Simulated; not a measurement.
# Isomers of CH3NOS

2 of its isomers, all singlets with charge 0: A = `[H]/N=C(/O)S`; B = `NC(=O)S`.

Shapes, held fixed at every level: PBE0-D4/def2-TZVP. Flexible molecules stand in one conformer, not always the lowest. Programs: an electronic-structure code.

A:

```xyz
7

N    -0.9956   -0.4219    0.4177
C     0.1766   -0.0319    0.1769
O     1.1386   -0.1154    1.1064
S     0.8934    0.6753   -1.2790
H    -1.6335   -0.3088   -0.3593
H     0.7199   -0.5036    1.8876
H    -0.2383    0.6383   -1.9960
```

B:

```xyz
7

N     0.0443    0.8007    0.4036
C    -0.2915   -0.5132    0.3553
O    -0.8980   -1.0901    1.2176
S     0.2483   -1.4281   -1.0898
H     0.3373    1.2984   -0.4159
H    -0.3602    1.3307    1.1582
H     0.9811   -0.4664   -1.6747
```

Electronic energies in kJ/mol, without zero-point or thermal terms.

| level | kind | B − A |
| --- | --- | --- |
| SPW92/def2-TZVPP | LDA | -60.8 |
| r2SCAN-D4/def2-TZVPP | meta-GGA | -62.4 |
| PBE0-D4/def2-TZVPP | global hybrid | -61.5 |
| wB97X-V/def2-TZVPP | range-separated hybrid | -60.7 |
| MP2/def2-SVP | perturbation theory | -62.9 |
| CCSD(T)/def2-SVP | coupled cluster or CI | -59.1 |
| CCSD(T)/def2-TZVPP | coupled cluster or CI | -53.4 |
| CCSD(T)/CBS estimate | coupled cluster or CI | -54.4 |

The highest level, CCSD(T)/CBS estimate, puts B lowest of these. All levels agree on that. The B − A difference spans -62.9 to -53.4 kJ/mol over the levels. The CBS estimate extrapolates MP2 from def2-TZVPP and def2-QZVPP and adds CCSD(T) − MP2 in the triple-zeta set, cores frozen.

Run times: 14 of the runs behind this (inputs of 7 atoms) took 0.85 to 88 s of wall time each (median 4 s), on 2 threads of AMD EPYC 7R43 or Arm Neoverse V2. For example: CCSD(T)/def2-SVP single point (2 runs), 1.6 to 2.4 s each; PBE0-D4/def2-TZVP vibrational analysis (2 runs), 62 to 88 s each. This isn't a like-for-like benchmark. The hosts were shared with other jobs. The program was a development build.
